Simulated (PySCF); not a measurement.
H2O2, charge -1, doublet, at the geometry of the source list (a state made from the parent by changing its charge; the spin is typed, not shown lowest) (in this run its highest filled SCF level lies above zero, so its values depend strongly on the basis, on diffuse functions most of all). Base run: HF/pcseg-1 run with PySCF.

Geometry (Å):
```xyz
4

O     -0.6354     0.0054     0.3180
O      0.6352     0.0127    -0.3182
H     -1.2389    -0.0260    -0.4360
H      1.2391     0.0079     0.4362
```
Charge -1, spin multiplicity 2.
Orbitals are unrestricted.
All else is at PySCF's defaults.
Base energy -150.57121 Eh.

Variants of this job, named by their change:

```json
[
 {"change": "base", "ΔE vs base (µEh)": "0.0", "SCF cycles": "19", "<S^2>": "0.762", "outcome": "converged"},
 {"change": "init_guess = 1e", "ΔE vs base (µEh)": "0.0", "SCF cycles": "22", "<S^2>": "0.762", "outcome": "converged"},
 {"change": "DIIS = ADIIS", "ΔE vs base (µEh)": "-", "SCF cycles": "50", "<S^2>": "-", "outcome": "not converged"},
 {"change": "conv_tol = 1e-6", "ΔE vs base (µEh)": "0.0", "SCF cycles": "12", "<S^2>": "0.762", "outcome": "converged"},
 {"change": "diis = off; damp = 0.3 (with mf.diis_start_cycle = 200; with mf.max_cycle = 150)", "ΔE vs base (µEh)": "-", "SCF cycles": "150", "<S^2>": "-", "outcome": "not converged"},
 {"change": "conv_tol = 1e-11", "ΔE vs base (µEh)": "0.0", "SCF cycles": "20", "<S^2>": "0.762", "outcome": "converged"},
 {"change": "DIIS = EDIIS", "ΔE vs base (µEh)": "-", "SCF cycles": "50", "<S^2>": "-", "outcome": "not converged"},
 {"change": "init_guess = mod_huckel", "ΔE vs base (µEh)": "0.0", "SCF cycles": "24", "<S^2>": "0.762", "outcome": "converged"},
 {"change": "init_guess = sap", "ΔE vs base (µEh)": "4117", "SCF cycles": "12", "<S^2>": "0.752", "outcome": "another SCF solution"},
 {"change": "conv_tol = 1e-12", "ΔE vs base (µEh)": "0.0", "SCF cycles": "23", "<S^2>": "0.762", "outcome": "converged"},
 {"change": "conv_tol_grad = 1e-7", "ΔE vs base (µEh)": "0.0", "SCF cycles": "24", "<S^2>": "0.762", "outcome": "converged"},
 {"change": "level_shift = 0.3 (with mf.max_cycle = 100)", "ΔE vs base (µEh)": "0.0", "SCF cycles": "23", "<S^2>": "0.762", "outcome": "converged"},
 {"change": "init_guess = huckel", "ΔE vs base (µEh)": "0.0", "SCF cycles": "20", "<S^2>": "0.762", "outcome": "converged"}
]
```

A guess, shift, damping, solver or small numerical setting can't move a converged solution much, so rows marked as another SCF solution ended in a different state.

Open shells are given as the SCF converged; they aren't shown to be the lowest states, and a large step between rows can be another state.
